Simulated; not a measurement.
The input, for the program:

```yaml
crystal:
  periodic: [false, false, false]
  atoms:
    - {symbol: Si, position_ang: [0.000000, 0.000000, 2.088600]}
    - {symbol: Al, position_ang: [0.000000, 0.000000, -0.244867]}
    - {symbol: H, position_ang: [0.000000, 0.000000, -1.843733]}
basis:
  gaussian: {orbitals: def2-SVPD}
total_charge: 1
magnetization: {spin_polarized: false, initial_magnetization: 3}
correlation: {method: mp2, electrons: valence}
output: {forces: true}
```

```sh
$ dft run in.yaml --threads 1 --pin off --events-out ev --progress --plain --max-ram 2393MiB
```

Output:

```
521 factors; integrals over basis functions are off by at most 1.0e-3 eV
mean field evaluation 1: about -14446.0722 eV, gradient 6.4e0 eV
mean field evaluation 2: about -14446.0754 eV, gradient 6.4e0 eV
mean field evaluation 4: about -14446.8808 eV, gradient 1.2e0 eV
mean field evaluation 8: about -14446.9407 eV, gradient 5.2e-1 eV
mean field evaluation 16: about -14446.9636 eV, gradient 1.8e-6 eV
mean field -14446.96364644 eV, -530.9161215028 hartree, gradient 1.8e-6 eV, S^2 3.750000; 0 other end points of the search recorded, 0 dependent functions left out
10 core orbitals not correlated: weight in the atoms' cores, before any rotation towards them, 1.000 or more for the frozen orbitals, at most 0.000 for the correlated occupied ones
reference -14446.96364644 eV, -530.9161215028 hartree; 5, 2 occupied and 41, 44 virtual orbitals, 521 factors
second order -2.49414258 eV of doubles, -0.02085296 eV of singles
the calculation of the forces begins
mean field evaluation 32: about -14446.9636 eV, gradient 1.8e-6 eV
Total energy: -14449.47864198 eV, -531.0085458842 hartree
Atom 0 at     0.000000     0.000000     2.088600 Å, force     0.000000    -0.000000    -0.524146 eV/Å
Atom 1 at     0.000000     0.000000    -0.244867 Å, force    -0.000000     0.000000    -0.164024 eV/Å
Atom 2 at     0.000000     0.000000    -1.843733 Å, force     0.000000     0.000000     0.688170 eV/Å
Dipole moment:     0.000000     0.000000    -0.301634 e Å
```

Forces (eV/Å):
```
Si   0.000  0.000 -0.524
Al   0.000  0.000 -0.164
H    0.000  0.000  0.688
```

Ran on 1 thread of Arm Neoverse V1, shared host: 0.9 s wall, 0.1 GiB peak host memory.
